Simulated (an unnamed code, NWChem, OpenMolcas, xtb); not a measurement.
# Redistribution: C4H8 + C2H4ClF → C3H5Cl + C3H7F

Species: C4H8 (1-butene) `C=CCC`, singlet; C2H4ClF (1-chloro-2-fluoroethane) `FCCCl`, singlet; C3H5Cl `C=CCCl`, singlet; C3H7F (1-fluoropropane) `CCCF`, singlet. The partners trade CH3 for Cl; both sit on C, so the bond types are kept.

Shapes, held fixed at every level: PBE0-D4/def2-TZVP. Flexible molecules stand in one conformer, not always the lowest. Programs: unnamed code, NWChem 7.3.0, OpenMolcas 26.06, xtb 6.7.1. A level may come from different programs for different species; with the same settings they agree closely. Electronic energies: no zero-point or thermal term.

```csv
level,kind,ΔE (kJ/mol)
GFN2-xTB,semi-empirical,-15.3
HF/STO-3G,Hartree–Fock,-8.2
HF/3-21G,Hartree–Fock,-15.9
HF/def2-SVP,Hartree–Fock,-6.9
B3LYP/6-31G* (Cartesian functions),global hybrid,-7.9
PBE0/def2-SVP,global hybrid,-6.4
```

PBE0/def2-SVP gives ΔE = -6.4 kJ/mol; the levels span -15.9 to -6.4. The median of the levels is -8.1. No measured value is set beside it here. Rows in sets without polarisation functions are far from converged.

The unnamed code was a development build.
